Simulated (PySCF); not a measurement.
These 3 structures share the formula C4H9NO. The calculation used PySCF 2.14.0, PBE0-D3(BJ)/def2-SVP geometry optimisation, gas phase. One conformer each; no zero-point energy, no entropy. No frequencies were run at this level. Point groups hold within 0.08 Å.

Question: Order them by energy at this level, lowest first, and give relative energies in kcal/mol.
A. `[CH3:1][CH:2]([CH3:3])[C:4]([NH2:5])=[O:6]` with C1–C2–C4–N5 80°, C2–C4–N5–H -177° and 3°
B. `[CH3:1][C:2](=[O:3])[N:4]([CH3:5])[CH3:6]` with C1–C2–N4–C5 1°
C. `[CH3:1][CH2:2][NH:3][C:4]([CH3:5])=[O:6]` with C1–C2–N3–C4 99°, C2–N3–C4–C5 -175° (N-ethylacetamide)

Answer: A (0.0), C (2.9), B (10.4).

As drawn, the lowest has an N–H bond, which the highest lacks.

```csv
SMILES,E (Eh),E rel (kcal/mol),dipole (D),point group,"A, B, C (MHz)"
CC(C)C(N)=O,-287.31298,0.0,3.63,C1,"4885, 2998, 2280"
CCNC(C)=O,-287.30829,2.9,3.61,C1,"7396, 2100, 1873"
CC(=O)N(C)C,-287.29639,10.4,3.67,near Cs,"4944, 3431, 2107"
```

Q: How do the relative energies change in single points at PBE0/pcSseg-1 (no added dispersion term) on the same geometries?

A: 
```csv
SMILES,PBE0-D3(BJ)/def2-SVP (kcal/mol),PBE0/pcSseg-1 (kcal/mol),shift
CC(C)C(N)=O,0.0,0.0,0.0
CCNC(C)=O,2.9,2.3,-0.6
CC(=O)N(C)C,10.4,10.3,-0.1
```

Each column counts from its own lowest isomer. The order is unchanged; the largest shift is 0.6 kcal/mol.

Wall times with 15 atoms in the input: PBE0/pcSseg-1 NMR shielding (3 runs), 15 to 16 s each; PBE0-D3(BJ)/def2-SVP geometry optimisation (3 runs), 33 to 56 s each. They ran on one thread of Intel Xeon at 2.3 GHz (where recorded). The times give a sense of scale, and aren't a controlled comparison. Some hosts were shared with other jobs.
